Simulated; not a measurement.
One change: `C#CCCF` becomes `C#CCCS`.

PBE0-D4/def2-TZVP geometries, multiplicity 1. Each molecule was computed in one conformer, which needn't be the lowest.

```csv
property,`C#CCCF`
HOMO energy (ωB97M-V/def2-TZVPP) / eV,-10.18
HOMO–LUMO gap (B3LYP/def2-TZVPP) / eV,8.14
LUMO energy (B3LYP/def2-TZVPP) / eV,0.49
LUMO energy (PBE0/def2-TZVPP) / eV,0.78
zero-point energy (PBE0-D4/def2-TZVP) / kJ/mol,204.7
LUMO energy (ωB97M-V/def2-TZVPP) / eV,2.49
```

Give the same properties after the change, and the shifts. (Estimate.)

The calculation gave: 
| property | `C#CCCS` | shift |
| --- | --- | --- |
| HOMO energy (ωB97M-V/def2-TZVPP) / eV | -9.09 | 1.09 |
| HOMO–LUMO gap (B3LYP/def2-TZVPP) / eV | 6.79 | -1.35 |
| LUMO energy (B3LYP/def2-TZVPP) / eV | 0.18 | -0.31 |
| LUMO energy (PBE0/def2-TZVPP) / eV | 0.45 | -0.33 |
| zero-point energy (PBE0-D4/def2-TZVP) / kJ/mol | 223.0 | 18.3 |
| LUMO energy (ωB97M-V/def2-TZVPP) / eV | 2.22 | -0.27 |

With PBE0 the HOMO rises by 1.05 eV and the LUMO falls by 0.33 eV, so the gap narrows by about 1.38 eV. PBE moves the HOMO by 1.05 eV and ωB97M-V by 1.09 eV. The zero-point energy changes by 18.3 kJ/mol with +3 modes.

B3LYP here is the variant with VWN-RPA as its local correlation; programs differ in this.

Positive LUMOs are unbound, so they and the gaps depend on the basis.

Wall-clock times of runs on species here (10 to 11 atoms): PBE0-D4/def2-TZVPP single point (2 runs), 2.1 to 2.5 s each; B97M-V/def2-TZVPP single point (2 runs), 6 to 8.5 s each; wB97M-V/def2-TZVPP single point (2 runs), 7.5 to 10 s each; PBE0-D4/def2-TZVP relaxation (2 runs), 22 to 28 s each; PBE0-D4/def2-TZVP vibrational analysis (2 runs), 1.8 to 2.4 min each. They ran on 4 threads (processor not recorded). The program was a development build.
